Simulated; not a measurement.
C5H7F can be A, `CC1=C(F)CC1`, or B, `CC=C=C(C)F`.

Computed with an electronic-structure code on PBE0-D4/def2-TZVP structures; ΔE is electronic, products minus reactants. CCSD(T)/CBS adds triple-zeta CCSD(T) − MP2 to the extrapolated MP2 energy (def2 sets, frozen cores). Functionals use def2-TZVPP. B3LYP here is the variant with VWN-RPA as its local correlation; programs differ in this.

A:

Z-matrix (Å, degrees):
```
C
C 1 1.477
H 1 1.091 2 111.2
H 1 1.095 2 111.1 3 -120.5
H 1 1.095 2 111.1 3 120.6
C 2 1.330 1 136.9 3 -0.1
C 2 1.517 1 132.5 3 179.9
C 6 1.488 2 98.3 1 -180.0
F 6 1.329 2 132.8 1 0.0
H 7 1.093 2 115.3 1 64.4
H 7 1.093 2 115.3 1 -64.4
H 8 1.093 6 116.2 2 114.6
H 8 1.093 6 116.2 2 -114.6
```

B:

```xyz
13

C    -2.222   -0.681    0.457
C    -1.266    0.469    0.438
C     0.031    0.365    0.373
C     1.324    0.259    0.271
C     2.138    0.223   -0.968
F     2.083    0.169    1.392
H    -2.823   -0.663    1.371
H    -2.920   -0.613   -0.384
H    -1.699   -1.634    0.402
H    -1.703    1.466    0.490
H     2.708   -0.709   -1.020
H     1.498    0.297   -1.845
H     2.852    1.052   -0.976
```

**Question.** Which isomer does CCSD(T)/CBS put lower? Give the gap. (An estimate is asked.)

**Answer.** Computed: A, by 35.1 kJ/mol.

**Question.** Give E(B) − E(A) in kJ/mol with ωB97M-V, CCSD(T)/def2-TZVPP, B3LYP, PBE0-D4, CCSD/def2-TZVPP, B2PLYP, HF/def2-TZVPP. (An estimate is asked.)

**Answer.** Computed: ωB97M-V 35.5, CCSD(T)/def2-TZVPP 35.6, B3LYP 12.7, PBE0-D4 45.3, CCSD/def2-TZVPP 36.1, B2PLYP 23.9, HF/def2-TZVPP 23.3. None reverses the order clearly.

Largest T1 diagnostic: 0.012.

In def2-TZVPP, CCSD(T) changes the Hartree–Fock value by +12.2 kJ/mol (the triples alone add −0.6 kJ/mol) and MP2 changes it by +23.8 kJ/mol. From PBE to PBE0 (25 % exact exchange), in def2-TZVPP and without D4, E(B) − E(A) moves by +12.5 kJ/mol.

Wall-clock times of runs on species here (13 atoms): PBE0-D4/def2-TZVPP single point (2 runs), 2.9 to 3.1 s each; B97M-V/def2-TZVPP single point, 4.4 s; wB97M-V/def2-TZVPP single point (2 runs), 12 to 13 s each; PBE0-D4/def2-TZVP relaxation (2 runs), 34 to 76 s each; PBE0-D4/def2-TZVP vibrational analysis, 2 min; CCSD(T)/def2-TZVPP single point (2 runs), 4.9 to 5.1 min each. They ran on 4 threads of Arm Neoverse V1 (where recorded). Some hosts were shared, so the times are rough. The program was a development build.
